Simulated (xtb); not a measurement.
The xtb input:
```
$ xtb mol.xyz --gfn 1 --chrg -1 --uhf 0 --json

# file mol.xyz
10

C      1.01004519    -0.59141257     0.01804838
C      2.39623104    -0.09879675    -0.00017113
C      0.02437817     0.59306770    -0.01533662
H      0.81435877    -1.16953832     0.92361527
H      0.80953602    -1.21837179    -0.85418657
Cl    -1.66354710     0.01486371    -0.00038923
H      2.86745217     0.16131528    -0.92770128
H      2.89985337     0.14732831     0.91380985
H      0.15203642     1.22921107     0.85976434
H      0.15313749     1.18022195    -0.92392847
```

Question: What does this single-point run, at a geometry not relaxed for the anion, give for the HOMO-LUMO gap and the Mulliken (not CM5) partial charges in atom order?

Answer: 
```yaml
HOMO-LUMO gap: 1.98 eV
partial_charges_in_atom_order: C1 0.04, C2 -0.62, C3 0.09, H4 -0.03, H5 -0.03, Cl6 -0.38, H7 -0.02, H8 -0.02, H9 -0.02, H10 -0.02
```
